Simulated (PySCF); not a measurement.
Gas-phase reaction: 4 CH3CF3 ⇌ 4 CHF3 + C4H8 (isobutene)

Energies from PySCF, thermal terms from the rigid-rotor harmonic-oscillator model, ideal gas at 1 bar. † marks an energy on the PBE0/def2-TZVP geometry and frequencies; other levels use their own. MP2 and CCSD(T) freeze the core. All species are closed-shell singlets. MP2 isn't extrapolated to the basis-set limit; its ΔH°(298 K) is 224.4 kJ in def2-SVP and 200.6 kJ in def2-TZVPP. CCSD(T) isn't extrapolated to the basis-set limit. The harmonic model lacks anharmonicity and excited electronic states, which grow with temperature; levels with a mode under 35 cm⁻¹ are left out. Internal rotation in CH3CF3, C4H8 (isobutene) is treated as a harmonic vibration of one conformer, which makes the entropy rough.

```json
[
 {"level": "BLYP/def2-TZVP†", "ΔE electronic, kJ": "167", "ΔH°(298 K), kJ": "168", "ΔS°(298 K), J/K": "183", "ΔG°(1200 K), kJ": "-35"},
 {"level": "CCSD(T)/def2-SVP†", "ΔE electronic, kJ": "220", "ΔH°(298 K), kJ": "221", "ΔS°(298 K), J/K": "183", "ΔG°(1200 K), kJ": "18"},
 {"level": "M06-2X/def2-TZVP†", "ΔE electronic, kJ": "215", "ΔH°(298 K), kJ": "216", "ΔS°(298 K), J/K": "183", "ΔG°(1200 K), kJ": "13"},
 {"level": "MP2/def2-SVP†", "ΔE electronic, kJ": "224", "ΔH°(298 K), kJ": "224", "ΔS°(298 K), J/K": "183", "ΔG°(1200 K), kJ": "22"},
 {"level": "PBE/def2-SVP", "ΔE electronic, kJ": "237", "ΔH°(298 K), kJ": "237", "ΔS°(298 K), J/K": "183", "ΔG°(1200 K), kJ": "34"},
 {"level": "PBE/def2-TZVP†", "ΔE electronic, kJ": "199", "ΔH°(298 K), kJ": "199", "ΔS°(298 K), J/K": "183", "ΔG°(1200 K), kJ": "-3"}
]
```
ΔH° is lowest at BLYP/def2-TZVP† and highest at PBE/def2-SVP. No reference value is set beside these.
